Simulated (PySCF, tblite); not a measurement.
Isomers of C3H5O (doublet state). Calculated harmonic vibrations of the isolated species, GFN2-xTB (tblite), most abundant isotopes, no scaling. This tight-binding method is rough: wavenumbers can miss measured ones by several per cent, in bad cases by 10 to 20. One conformer each. Open shells enter through the occupations alone, without spin polarisation, and single modes of such species can be off by tens of per cent.

Electronic energies: B3LYP/pcH-1 single points on the GFN2-xTB geometries (PySCF, gas phase).

| SMILES | electronic energy, lowest = 0 (kJ/mol) |
| --- | --- |
| [CH2][C@H]1CO1 | 126.1 |
| C[C@@H]1[CH]O1 | 137.0 |
| C=C[CH]O | 0.0 |
| O[C]1CC1 | 123.0 |
| C[C]1CO1 | 128.9 |

Question: How do GFN2-xTB zero-point energies change the relative energies?

Answer: 
| SMILES | ZPE (kJ/mol) | of it from modes above 1550 cm⁻¹ | electronic (kJ/mol) | with ZPE, lowest = 0 (kJ/mol) | lowest mode (cm⁻¹) | rings |
| --- | --- | --- | --- | --- | --- | --- |
| C=C[CH]O | 182.4 | 95.2 | 0.0 | 0.0 | 234 | 0 |
| O[C]1CC1 | 185.9 | 93.8 | 123.0 | 126.5 | 307 | 1 |
| [CH2][C@H]1CO1 | 182.2 | 92.0 | 126.1 | 125.9 | 274 | 1 |
| C[C]1CO1 | 186.2 | 89.8 | 128.9 | 132.6 | 106 | 1 |
| C[C@@H]1[CH]O1 | 186.6 | 90.8 | 137.0 | 141.2 | 147 | 1 |

The zero-point energies span 4.4 kJ/mol, from `[CH2][C@H]1CO1` to `C[C@@H]1[CH]O1`. The lowest isomer stays, but the order above it changes.

Question: And how do the electronic energies of GFN2-xTB itself compare?

Answer: `C=C[CH]O` 0.0; `O[C]1CC1` 85.4; `[CH2][C@H]1CO1` 68.2; `C[C]1CO1` 70.7; `C[C@@H]1[CH]O1` 81.5 kJ/mol, lowest = 0. Against the energies above, taken from the same isomer `C=C[CH]O`, the largest difference is 58.2 kJ/mol.

Question: What do entropy and thermal enthalpy add at 298.15 K and 1 bar (rigid rotor, harmonic oscillator, one conformer each)?

Answer: 
```csv
SMILES,point group,symmetry number,S (J/(mol K)),H − H(0) (kJ/mol),ZPE + H − H(0) − TS (kJ/mol)
C=C[CH]O,Cs,1,289.4,15.08,111.2
O[C]1CC1,C1,1,283.5,13.98,115.4
[CH2][C@H]1CO1,C1,1,284.1,14.25,111.7
C[C]1CO1,C1,1,291.5,14.73,114.0
C[C@@H]1[CH]O1,C1,1,286.8,14.28,115.3
```

S holds R ln(2S + 1) for the spin.

Wall-clock times with 9 atoms in the input: PySCF (5 runs), 9 to 13 s each. They ran on one thread of Arm Neoverse V1 or Arm Neoverse V2. Each time covers all that its run computed. The hosts were shared, so the times are rough.
